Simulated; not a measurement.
# PO2 (phosphorus dioxide): levels of theory compared

Wanted: a comparison of 6 runs (U-r2SCAN0/STO-3G, U-revPBE/STO-3G, UB3LYP/STO-3G, UBHLYP/STO-3G, UHSE06/STO-3G, UCCSD(T)/STO-3G) of PO2 (phosphorus dioxide). 

The calculation is run with an electronic-structure code.

41 further runs of the same task are left out: 9 that didn't finish, 32 set aside as unsound or not needed.

**1. Starting point**

PO2: 3 atoms, total charge 0, spin state doublet. As SMILES, `[O]P=O`. The P2–O1 distance was set to 3.660 Å, away from the relaxed value. At this shape a bond of the SMILES string is far longer than usual.

Bond lengths: P2–O3 1.464 Å.

**2. A single-point energy at U-r2SCAN0/STO-3G (run 1)**

The input, job.yaml:

```yaml
crystal:
  periodic: [false, false, false]
  atoms:
    - {symbol: O, position_ang: [1.435184, 2.950228, 1.112369]}
    - {symbol: P, position_ang: [-0.403940, 0.077030, -0.212130]}
    - {symbol: O, position_ang: [0.072230, -1.303340, -0.105540]}
basis:
  gaussian:
    orbitals: STO-3G
magnetization:
  spin_polarized: true
  initial_magnetization: 1
hamiltonian:
  xc: {name: r2SCAN0}
accuracy: high
```

Command:

```
dft run job.yaml --threads 1 --pin off --max-ram 2610MiB --events-out events.jsonl --progress --plain --runs-dir runs
```

Standard output:

```text
Warning: RAYON_NUM_THREADS=1 ignored (pool sized by the plan → 1); use --threads N
Functional definition: r2SCAN0
  name "r2SCAN0"
  parameter a = 0.25
  parameter k0 = 0.174
  parameter k1 = 0.065
  parameter a1 = 4.9479
  exchange = (1 - a)*r2scan_x(k0 = k0, k1 = k1, a1 = a1) + a*exact_x
  correlation = r2scan_c
302 factors; integrals over basis functions are off by at most 2.9e-8 eV
mean field evaluation 1: about -13199.5957 eV, gradient 2.2e1 eV
mean field evaluation 2: about -12979.5945 eV, gradient 1.2e1 eV
mean field evaluation 4: about -13143.3401 eV, gradient 6.3e1 eV
mean field evaluation 8: about -13211.9387 eV, gradient 5.2e0 eV
mean field evaluation 16: about -13212.8613 eV, gradient 6.8e-8 eV
mean field evaluation 32: about -13212.8622 eV, gradient 2.6e-2 eV
mean field evaluation 64: about -13212.8626 eV, gradient 1.6e-5 eV
mean field evaluation 96: about -13212.8605 eV, gradient 1.1e-1 eV
mean field -13212.86262680 eV, -485.5637455348 hartree, gradient 1.1e-8 eV, S^2 1.750694; 8 other end points of the search recorded, 0 dependent functions left out
reference -13212.86262709 eV, -485.5637455457 hartree; 16, 15 occupied and 3, 4 virtual orbitals, 302 factors
Total energy: -13212.86262709 eV, -485.5637455457 hartree
```

It took 55 s on 1 thread of Arm Neoverse V2, shared host; peak memory 0.2 GiB.

**3. A single-point energy at U-revPBE/STO-3G (run 2)**

The input, in.yaml:

```yaml
crystal:
  periodic: [false, false, false]
  atoms:
    - {symbol: O, position_ang: [1.435184, 2.950228, 1.112369]}
    - {symbol: P, position_ang: [-0.403940, 0.077030, -0.212130]}
    - {symbol: O, position_ang: [0.072230, -1.303340, -0.105540]}
basis:
  gaussian: {orbitals: STO-3G}
hamiltonian: {xc: {name: revPBE}}
magnetization: {spin_polarized: true, initial_magnetization: 1}
accuracy: high
```

Command:

```
dft run in.yaml --threads 1 --pin off --max-ram 2610MiB --events-out events.jsonl --progress --plain --runs-dir runs
```

Standard output, cut to the lines that bear on the results:

```text
Warning: RAYON_NUM_THREADS=1 ignored (pool sized by the plan → 1); use --threads N
Functional definition: revPBE
  name "revPBE"
[...]
302 factors; integrals over basis functions are off by at most 2.9e-8 eV
[...]
mean field -13211.99361476 eV, -485.5318099313 hartree, gradient 1.5e-8 eV, S^2 1.664464; 15 other end points of the search recorded, 0 dependent functions left out
reference -13211.99361629 eV, -485.5318099878 hartree; 16, 15 occupied and 3, 4 virtual orbitals, 302 factors
Total energy: -13211.99361629 eV, -485.5318099878 hartree
```

Run time: 43 s. Hardware: 1 thread of Arm Neoverse V2, shared host; peak memory 0.1 GiB.

Run 3 isn't shown in full; the table further down has it.

**4. The energy at UBHLYP/STO-3G (run 4)**

The input, in.yaml:

```yaml
crystal:
  periodic: [false, false, false]
  atoms:
    - symbol: O
      position_ang: [1.435184, 2.950228, 1.112369]
    - symbol: P
      position_ang: [-0.403940, 0.077030, -0.212130]
    - symbol: O
      position_ang: [0.072230, -1.303340, -0.105540]
basis:
  gaussian: {orbitals: STO-3G}
magnetization: {spin_polarized: true, initial_magnetization: 1}
hamiltonian: {xc: {name: BHLYP}}
accuracy: high
```

Command:

```
dft run in.yaml --threads 1 --pin off --max-ram 2610MiB --events-out events.jsonl --progress --plain --runs-dir runs
```

Standard output:

```text
Warning: RAYON_NUM_THREADS=1 ignored (pool sized by the plan → 1); use --threads N
Functional definition: BHLYP
  name "BHLYP"
  parameter a = 0.5
  exchange = (1 - a)*b88_x + a*exact_x
  correlation = lyp_c
302 factors; integrals over basis functions are off by at most 2.9e-8 eV
mean field evaluation 1: about -13200.0642 eV, gradient 2.2e1 eV
mean field evaluation 2: about -13085.2015 eV, gradient 1.7e1 eV
mean field evaluation 4: about -13202.4582 eV, gradient 1.3e1 eV
mean field evaluation 8: about -13202.5684 eV, gradient 1.3e1 eV
mean field evaluation 16: about -13213.6209 eV, gradient 3.1e-2 eV
mean field evaluation 32: about -13213.4513 eV, gradient 2.0e0 eV
mean field evaluation 64: about -13213.6240 eV, gradient 2.2e-2 eV
mean field evaluation 96: about -13213.6270 eV, gradient 2.8e-8 eV
mean field -13213.62704141 eV, -485.5918372538 hartree, gradient 2.8e-8 eV, S^2 1.750721; 8 other end points of the search recorded, 0 dependent functions left out
reference -13213.62705670 eV, -485.5918378158 hartree; 16, 15 occupied and 3, 4 virtual orbitals, 302 factors
Total energy: -13213.62705670 eV, -485.5918378158 hartree
```

Wall time 18 s (1 thread of Arm Neoverse V2, shared host); peak memory 0.12 GiB.

Run 5 isn't shown in full; the table further down has it.

**5. The energy at UCCSD(T)/STO-3G (run 6)**

The input, run.yaml:

```yaml
basis:
  gaussian:
    orbitals: STO-3G
crystal:
  periodic: [false, false, false]
  atoms:
    - {symbol: O, position_ang: [1.435184, 2.950228, 1.112369]}
    - {symbol: P, position_ang: [-0.403940, 0.077030, -0.212130]}
    - {symbol: O, position_ang: [0.072230, -1.303340, -0.105540]}
magnetization:
  spin_polarized: true
  initial_magnetization: 1
correlation:
  method: ccsd_t
  frozen_orbitals: {O: 1, P: 5}
accuracy: high
scf:
  omitted_lower_state_checks: [cluster_reference, increment]
```

Command:

```
dft run run.yaml --threads 1 --pin off --max-ram 2610MiB --events-out events.jsonl --progress --plain --runs-dir runs
```

Standard output:

```text
Warning: RAYON_NUM_THREADS=1 ignored (pool sized by the plan → 1); use --threads N
[... 22 lines left out ...]
7 core orbitals not correlated: weight in the atoms' cores, before any rotation towards them, 1.000 or more for the frozen orbitals, at most 0.000 for the correlated occupied ones
[... 223 lines left out ...]
Total energy: -13186.77881732 eV, -484.6051832168 hartree
Checks for a lower state left out: cluster_reference, increment
```

It took 1.9 s on 1 thread of Arm Neoverse V2, shared host.

**6. All runs side by side**

```
run             level  frozen core orbitals  energy (Eh)   ⟨S²⟩  wall time
  1  U-r2SCAN0/STO-3G                     –  -485.563746  1.751       55 s
  2   U-revPBE/STO-3G                     –  -485.531810  1.664       43 s
  3     UB3LYP/STO-3G                     –  -485.619385  1.735       12 s
  4     UBHLYP/STO-3G                     –  -485.591838  1.751       18 s
  5     UHSE06/STO-3G                     –  -485.360073  1.743      8.4 s
  6   UCCSD(T)/STO-3G                     7  -484.605183  2.283      1.9 s
```

**7. Results**

| quantity | value |
| --- | --- |
| run 6: total energy | -484.60518 Eh |
| run 6: correlation energy (7 core orbitals frozen) | -106.5 mEh |
| run 6: (T) correction | -2.01 mEh |
| run 6: ⟨S²⟩ of the reference determinant | 2.283 |
| run 6: T1 diagnostic | 0.085 |

**Reading.** Totals of different functionals can't be ranked against each other. In runs 1, 2, 3, 4, 5, 6 the basis is minimal, so the values are rough. Spin contamination of the reference: run 6 ⟨S²⟩ = 2.28, run 4 ⟨S²⟩ = 1.75, run 1 ⟨S²⟩ = 1.75, run 5 ⟨S²⟩ = 1.74, run 3 ⟨S²⟩ = 1.73, run 2 ⟨S²⟩ = 1.66. Where it is this large, the reference is a mixture of spin states, and values that rest on it are in doubt. All runs together took 2.3 min, the longest 55 s.
